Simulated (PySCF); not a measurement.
The calculation used delta-SCF UKS SCAN, pcX-2 on the ionised atom, pcseg-1 elsewhere, spin-free X2C in PySCF. Geometries: GFN2-xTB; isolated species, one conformer each. Values against the vacuum level.

**Question.** Rank by computed C 1s binding energy, lowest first.
A. C3 in `[CH3:1][CH2:2][C@@H:3]([CH3:4])[C:5]#[N:6]`
B. C3 in `[C-:1]#[N+:2][C:3]([CH3:4])([CH3:5])[CH3:6]`
C. C3 in `[H]/[N:6]=[CH:5]/[CH2:4]/[CH:3]=[CH:2]/[CH3:1]`
D. C5 in `[CH3:1][C@@H:2]1[CH:3]=[CH:4][C@@H:5]1[NH2:6]`
E. C6 in `[CH3:1]/[CH:2]=[CH:3]/[N:4]=[CH:5]/[CH3:6]`

**Answer.** C (290.14 eV), E (290.58 eV), D (291.17 eV), A (292.07 eV), B (292.73 eV).

From the lowest up, the atoms are bonded to: C (double bond), C and H (290.14); C and 3 H (290.58); N, 2 C and H (291.17); 3 C and H (292.07); N and 3 C (292.73).

**Question.** Order these sites by rising N 1s binding energy.
A. Nitrogen in `CC[C@@H](C)C#N`
B. Nitrogen in `[H]/N=C/C/C=C/C`
C. Nitrogen in `[C-]#[N+]C(C)(C)C`

**Answer.** B (404.34 eV), A (404.80 eV), C (405.95 eV).

From the lowest up, the atoms are bonded to: C (double bond) and H (404.34); C (triple bond) (404.80); C (triple bond) and C (405.95).

Timing: 5 timed runs behind this (inputs of 15 atoms) took 38 s to 2.2 min of wall time each (median 76 s), on one thread of Arm Neoverse N1 (where recorded). Some hosts were shared with other jobs.
